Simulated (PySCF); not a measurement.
Lewis adducts of In(H)3. All species are isolated molecules in the gas phase. One relaxed conformer stands for each flexible species; it need not be the lowest. Strings in code marks are SMILES.

Method: PBE0-D4/def2-TZVP // PBE0-D4/def2-SVP in PySCF. All candidates: neutral, multiplicity 1. Delta-SCF ions had no search for a lower state. 

- HOMO–LUMO gap: 10.26 eV
- dipole moment: 4.03 D
- vertical ionisation energy (Delta-SCF): 12.15 eV

Identify which member has these values.
A. [In(H)3(CH3CN)]
B. `N`
C. `O`
D. `CC#N`

D, `CC#N`. The others give `O`: 9.73 eV, 2.10 D, 12.53 eV; [In(H)3(CH3CN)]: 6.77 eV, 7.24 D, 9.27 eV; `N`: 8.71 eV, 1.79 D, 10.87 eV
